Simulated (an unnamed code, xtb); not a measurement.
C3H6N2O: 4 structures ranked

4 gas-phase structures of C3H6N2O, from a drawn sample of its isomers (lower ones may exist). Each was relaxed with GFN2-xTB; where two conformers were screened, the lower at r2SCAN-D4/def2-SVP is listed:

A. `C/C=N\NC=O`, a singlet
B. `[H]/N=C\CNC=O`, a singlet
C. `[H]/N=C/C(=O)NC`, a singlet
D. `[H]/N=C\CC(N)=O`, a singlet

Problem. Which do you expect lowest at r2SCAN-D4/def2-SVP, and how would the others follow?

Solution. Calculated order at r2SCAN-D4/def2-SVP: C (0.0), D (0.3), B (7.3), A (21.4) kcal/mol. Less than 1 kcal/mol parts C and D, so the order within that pair means little.

Energies above the lowest of each column, in kcal/mol; the last columns are at B3LYP-D3(BJ)/def2-SVP geometries and were run for some of them only (a dash: not run or not comparable):

```tsv
structure	GFN2-xTB	HF/STO-3G	r2SCAN-D4/def2-SVP	B3LYP-D3(BJ)/def2-SVP	CCSD(T)/def2-SVP + ΔMP2/def2-TZVPP
C	0.7	0.0	0.0	0.0	0.0
D	0.0	2.0	0.3	–	–
B	4.4	6.0	7.3	6.2	5.2
A	7.8	13.6	21.4	–	–
```

CCSD(T)/def2-SVP + ΔMP2/def2-TZVPP puts C lowest of those it was run on; GFN2-xTB picks D. Flexible structures stand in one conformer each, not always the lowest. Frequencies (GFN2-xTB) were run for B, C alone. ΔMP2 is the change of the MP2 energy from the smaller to the larger basis.

Over these structures GFN2-xTB departs from r2SCAN-D4/def2-SVP by 4.8 kcal/mol on average once a common shift is removed. The r2SCAN-D4/def2-SVP energy: about 2 s on a shared host (unnamed code).

Hardware for the timed runs behind this: 2 threads of AMD EPYC 7R43 (Zen 3). The machines were shared, and the unnamed code was a development build.
